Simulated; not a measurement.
Q: Name a neutral molecule of C, N, O and H with HOMO–LUMO gap (PBE0/def2-TZVPP) between 8.15 and 8.45 eV and LUMO energy (ωB97M-V/def2-TZVPP) between 2.35 and 2.65 eV (PBE0-D4/def2-TZVP geometry).

A: `COC(N)N` (8.37 eV, 2.54 eV); `NC=O` (8.19 eV, 2.36 eV); `CC1=NCO1` (8.19 eV, 2.63 eV); `OC1=NCC1` (8.34 eV, 2.58 eV); `N=C1CCO1` (8.36 eV, 2.63 eV); `NCOCN` (8.30 eV, 2.55 eV). Other molecules can fit too; these were computed, each in one conformer that needn't be the lowest.

Wall-clock times of runs on species here: PBE0-D4/def2-TZVP vibrational analysis (4 runs), 7 s to 3.1 min each. They ran on 2 to 4 threads of various AMD EPYC, Arm Neoverse and Intel Xeon processors. Shared hosts; development build.
